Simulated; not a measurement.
A rate constant, worked out

An elementary step of CH2ClF2 (charge -1), closed shell ([CH₂ClF ([F][CH2][Cl]) + F]⁻ → [CH₂F₂ ([F][CH2][F]) + Cl]⁻; Cl–C broken or loosened, C–F formed or tightened). The start structure is the reactant molecule, and the electronic barrier above it is 0.355 eV by CCSD(T) at an estimated basis limit (MP2 extrapolated from triple and quadruple zeta, plus CCSD(T) − MP2 in triple zeta). Basis: def2-TZVPPD and def2-QZVPPD; cores frozen in the correlated methods. Extrapolation: Hartree–Fock as exp(−7.88 √X), correlation as X^−2.97. Harmonic wavenumbers at PBE0-D4/def2-TZVPD, in cm⁻¹:

Start: 95, 170, 309, 381, 665, 988, 1046, 1289, 1463, 1542, 2260, 3089.

Saddle: 356i, 193, 257, 270, 390, 935, 1084, 1172, 1190, 1459, 3243, 3393.

(1) Work out the transition-state-theory rate constant at 400 K from these numbers alone (harmonic vibrations; rotation, path degeneracy and anharmonicity left out), and the Wigner tunnelling factor. Use 1 cm⁻¹ = 1.2398 × 10⁻⁴ eV and k_B = 8.617 × 10⁻⁵ eV/K.

T1 diagnostic: at most 0.018.

Answers

(1) Zero-point energies, half the sums: start 13297/2 cm⁻¹ = 0.8243 eV; saddle, real modes only, 13586/2 cm⁻¹ = 0.8422 eV.
Barrier with zero-point energy: 0.355 + 0.8422 − 0.8243 = 0.3729 eV.
k_BT = 0.03447 eV, so the barrier is 10.82 k_BT.
Vibrational partition functions from the zero-point level, ln q = −Σ ln(1 − exp(−hν/k_BT)): start 2.882, saddle 2.045.
k = (k_BT/h) exp(ln q‡ − ln q) exp(−E0/k_BT), with log₁₀(k_BT/h in s⁻¹) = 12.92: log₁₀ k = 12.92 + (-0.837 − 10.82)/2.3026 = 7.86, so k ≈ 7 × 10^(7) s⁻¹.
Wigner factor: 1 + (hν‡/k_BT)²/24 = 1 + (1.28)²/24 = 1.07. A change of 1 kcal/mol (0.043 eV) in the barrier would change k by a factor of 3.5 at this temperature.

Labels in which every atom is bracketed show which atoms are joined, not bond orders.

For scale, one of the runs: CCSD(T)/def2-TZVPPD, 202 basis functions, launched by `dft run in.yaml --threads 4 --pin off --events-out ev --progress --plain --max-ram 9574MiB`. Hardware: 4 CPU threads of a Oxide Virtual Turin-like, shared host. Wall time 42 s; peak host memory 2.7 GiB.
